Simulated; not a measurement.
Results of r²SCAN (plane waves, PAW) for 1T (CdI2-type) VSe₂.

Rigid layers of the crystal as relaxed at this level are moved apart or together:

```json
[
 {"run": "1", "k mesh": "12×12×6", "layer repeat (Å)": "5.8", "energy against free layers (meV/Å²)": "4.08", "gap on the mesh (eV)": "0.000"},
 {"run": "2", "k mesh": "12×12×6", "layer repeat (Å)": "5.95", "energy against free layers (meV/Å²)": "-0.82", "gap on the mesh (eV)": "0.000"},
 {"run": "3", "k mesh": "12×12×6", "layer repeat (Å)": "6.1", "energy against free layers (meV/Å²)": "-3.85", "gap on the mesh (eV)": "0.000"},
 {"run": "4", "k mesh": "12×12×6", "layer repeat (Å)": "6.3", "energy against free layers (meV/Å²)": "-5.82", "gap on the mesh (eV)": "0.000"},
 {"run": "5", "k mesh": "12×12×6", "layer repeat (Å)": "6.6", "energy against free layers (meV/Å²)": "-6.21", "gap on the mesh (eV)": "0.000"},
 {"run": "6", "k mesh": "12×12×6", "layer repeat (Å)": "7.1", "energy against free layers (meV/Å²)": "-4.34", "gap on the mesh (eV)": "0.000"},
 {"run": "7", "k mesh": "12×12×4", "layer repeat (Å)": "8.1", "energy against free layers (meV/Å²)": "-1.14", "gap on the mesh (eV)": "0.000"},
 {"run": "8", "k mesh": "12×12×4", "layer repeat (Å)": "10.1", "energy against free layers (meV/Å²)": "-0.03", "gap on the mesh (eV)": "0.000"}
]
```

The lowest energy of these points lies at a layer repeat of 6.60 Å.

All runs are without spin polarisation; a ferromagnetic state, which such functionals can favour in VSe₂, was not tried. Spin–orbit coupling is not included.

Note: the cell comes from a level without a dispersion term, which matters for the spacing of layers, chains or molecules.

The program is a code for electronic structure.
